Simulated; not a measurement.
Input (RI-MP2/aug-cc-pVTZ): A basis named .json is the Basis Set Exchange file of that set.

Input:
```yaml
crystal:
  periodic: [false, false, false]
  atoms:
    - {symbol: C, position_ang: [-0.25707630, 0.17154252, -0.00050422]}
    - {symbol: O, position_ang: [0.25831869, 1.29780427, -0.01294596]}
    - {symbol: O, position_ang: [-1.33002752, -0.37085156, 0.00890574]}
    - {symbol: C, position_ang: [1.05465506, -0.86855523, 0.00357654]}
    - {symbol: H, position_ang: [1.99464496, -0.33387121, -0.00521180]}
    - {symbol: H, position_ang: [0.90052178, -1.44156834, 0.91320689]}
    - {symbol: H, position_ang: [0.89303133, -1.45810589, -0.89410728]}
basis:
  gaussian:
    orbitals: aug-cc-pVTZ
    fitting: {mean_field: def2-universal-jkfit, correlation: aug-cc-pVTZ-RIFIT.json}
magnetization: {spin_polarized: true, initial_magnetization: 1}
correlation: {method: mp2, electrons: outside_noble_gas}
```

Output:

```
WARN dft: RAYON_NUM_THREADS=4 ignored (pool sized by the plan → 4); use --threads N
Functional definition: HF
integrals: 0.26 GiB planned
358 factors; integrals over basis functions are off by at most 9.3e-1 eV
562 factors; integrals over basis functions are off by at most 6.0e-1 eV
mean field: 0.78 GiB planned
mean field evaluation 1: about -6179.7780 eV, gradient 2.8e1 eV
mean field evaluation 2: about -6181.9481 eV, gradient 1.9e1 eV
mean field evaluation 4: about -6183.1267 eV, gradient 1.8e0 eV
mean field evaluation 8: about -6183.4613 eV, gradient 1.2e0 eV
mean field evaluation 16: about -6182.2845 eV, gradient 4.2e0 eV
mean field evaluation 32: about -6183.4102 eV, gradient 4.4e0 eV
mean field -6183.59375461 eV, -227.2428790916 hartree, gradient 1.7e-6 eV, S^2 0.771879; 7 other end points of the search recorded, 0 dependent functions left out
4 core orbitals not correlated
reference -6183.59375461 eV, -227.2428790916 hartree; 12, 11 occupied and 237, 238 virtual orbitals, 562 factors
second order -20.89712801 eV of doubles, -0.00000000 eV of singles
Total energy: -6204.49088262 eV, -228.0108343814 hartree
```
